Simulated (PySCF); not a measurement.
Gas-phase reaction: CH3COOH + O = CH3OH + CO2

Energies from PySCF, thermal terms from the rigid-rotor harmonic-oscillator model, ideal gas at 1 bar. Table values come from the NASA 1993 polynomials. † marks an energy on the PBE0/def2-TZVP geometry and frequencies; other levels use their own. CCSD(T) freezes the core. 6-31G* has spherical d functions here. Open shells (unrestricted): O (multiplicity 3, electronic degeneracy 9); the rest are closed-shell singlets. Spin-orbit splitting is ignored; it lowers the true energy and changes the entropy of O. B3LYP is the form with VWN-RPA correlation. CCSD(T) isn't extrapolated to the basis-set limit; its ΔH°(298 K) is -379.3 kJ in def2-SVP and -397.1 kJ in def2-TZVPP. The harmonic model lacks anharmonicity and excited electronic states, which grow with temperature; levels with a mode under 35 cm⁻¹ are left out. Internal rotation in CH3COOH, CH3OH is treated as a harmonic vibration of one conformer, which makes the entropy rough.

log10 K (1 bar standard state):

```
T (K)  table  B3LYP/6-31G*  BLYP/def2-TZVP†  CCSD(T)/def2-SVP†
-----  -----  ------------  ---------------  -----------------
600     36.2          34.7             38.9               33.0
800     27.2          25.9             29.1               24.7
1200    18.0          17.1             19.2               16.3
1800    11.8          11.2             12.5               10.6
2000    10.6          10.0             11.2                9.4
```
Ten kJ in ΔG° is worth 0.87 decades in K at 600 K and 0.26 at 2000 K.
